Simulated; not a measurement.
CH₂O₂, SMILES O=CO, the interaction energy of a dimer with the counterpoise correction

Computed with an electronic-structure code through its Python package.

Notebook, run cell by cell (the value of a cell's last expression is shown):

**Cell 1**
```python
import dft as az
```

**Cell 2**
```python
FIRST = [
    ("O", (-0.3637, -0.3978, 1.2242)),
    ("C", (-0.2626, -0.3409, 0.0047)),
    ("O", (0.4389, 0.6097, -0.6176)),
    ("H", (-0.5985, -1.0451, -0.7213)),
    ("H", (0.7858, 1.174, 0.11)),
]
SECOND = [
    ("O", (-0.1289, -1.4487, 3.4139)),
    ("C", (-0.3156, -2.6552, 3.5151)),
    ("O", (-0.6208, -3.2434, 4.6743)),
    ("H", (-0.3715, -3.384, 2.7395)),
    ("H", (-0.6323, -2.5072, 5.327)),
]
```

**Cell 3**
```python
def energy(atoms, ghosts=()):
    molecule = az.Crystal.molecule()
    for symbol, xyz in atoms:
        molecule = molecule.atom(symbol, xyz)
    calc = (
        molecule.calculation()
        .basis(gaussian="def2-SVPD")
        .functional("pbe0", dispersion="d3bj")
    )
    deck = calc.input()
    if ghosts:
        deck = deck.set(az.key.basis.gaussian.ghost_atoms, [{"symbol": s, "position_ang": list(xyz)} for s, xyz in ghosts])
    return az.Session.from_dict(deck).plan().execute().report["free_energy_ev"]
```

**Cell 4**
```python
# monomers in their own basis and in the basis of the dimer
both = energy(FIRST + SECOND)
alone = energy(FIRST) + energy(SECOND)
ghosted = energy(FIRST, SECOND) + energy(SECOND, FIRST)
print(f"dimer {both:.6f} eV")
print(f"interaction, uncorrected   {(both - alone):8.3f} eV")
print(f"interaction, counterpoise  {(both - ghosted):8.3f} eV")
print(f"basis-set superposition    {(alone - ghosted):8.3f} eV")
```
Output:
```text
dimer -10309.087152 eV
interaction, uncorrected      0.262 eV
interaction, counterpoise     0.291 eV
basis-set superposition       0.028 eV
```

Uncorrected it is 0.262 eV, with the counterpoise correction 0.291 eV; the difference, 0.03 eV, is the superposition error. In this basis both values are repulsive.

Notes:
- Total energies depend on the basis set; only differences at equal settings carry meaning.
- The dimer is a generated trial pose of unrelaxed monomers, not a minimum, so the figure is no binding energy, and the basis set is small.
- Hardware and time: 16 s on 1 thread of Intel(R) Xeon(R) Platinum 8259CL CPU @ 2.50GHz (Skylake/Cascade Lake), with other jobs on the host, peak memory 0.34 GiB.

(Lines on the test bed's own set-up are left out of the output.)
